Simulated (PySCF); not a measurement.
Isomers of C4H11N, one GFN2-xTB conformer each. Single-point energies are computed at PBE0/pcSseg-1 (PySCF, gas phase, no added dispersion term), electronic only.

```
   SMILES  GFN2-xTB relative energy (kcal/mol)
CC(C)(C)N                                  0.0
    CCCNC                                  4.3
```

Conformers: `[CH3:1][CH2:2][CH2:3][NH:4][CH3:5]` with C1–C2–C3–N4 174°, C2–C3–N4–C5 178°.

Question: What does PBE0/pcSseg-1 give for the same structures?

Answer: 
| SMILES | PBE0/pcSseg-1 E (Eh) | PBE0/pcSseg-1 (kcal/mol) | GFN2-xTB (kcal/mol) | point group |
| --- | --- | --- | --- | --- |
| CC(C)(C)N | -213.51537 | 0.0 | 0.0 | Cs |
| CCCNC | -213.49979 | 9.8 | 4.3 | – |

Both levels put the same isomer lowest. 

Question: Which frontier levels, dipoles and rotational constants go with these structures?

Answer: 
| SMILES | HOMO (eV, PBE0/pcSseg-1) | LUMO (eV) | dipole (D) | A, B, C (MHz) |
| --- | --- | --- | --- | --- |
| CC(C)(C)N | -6.69 | 1.21 | 1.20 | 4633, 4608, 4508 |
| CCCNC | -6.28 | 1.57 | 0.96 | 18752, 2066, 1960 |

Of two timed runs behind this (PBE0/pcSseg-1 NMR shielding; inputs of 16 atoms), the shorter needed 9.5 s of wall time and the longer 14 s, on one thread of Intel Xeon at 2.3 GHz (where recorded). Some hosts were shared, so the times are rough.
